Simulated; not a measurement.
C3H6, SMILES `C[C]C` (near-degenerate triplet) (charge 0, multiplicity 3). This triplet lies within 0.05 eV of the relaxed singlet at the level frozen-core CCSD(T)/cc-pVTZ.

Z-matrix (Å, degrees):
```
C
C 1 1.4631
H 2 1.0929 1 111.49
H 2 1.1014 3 107.06 1 -122.77
H 2 1.1014 3 107.06 4 -114.47
C 1 1.4631 2 133.44 3 179.93
H 6 1.0929 1 111.49 2 179.93
H 6 1.1014 7 107.06 1 -122.77
H 6 1.1014 7 107.06 8 -114.47
```
Charge 0, spin multiplicity 3.

Question: Give the natural occupations of the active orbitals, the CASSCF energy and the corrected energy for frozen-core SC-NEVPT2@CASSCF(6e,6o)/cc-pVTZ // B3LYP-D3(BJ)/def2-TZVP run with an electronic-structure code.

Answer: 
```json
{
 "natural_occupations": "1.98, 1.98, 1.00, 1.00, 0.02, 0.01",
 "CASSCF energy": "-117.0743 Ha",
 "corrected_energy": "-117.5042 Ha"
}
```
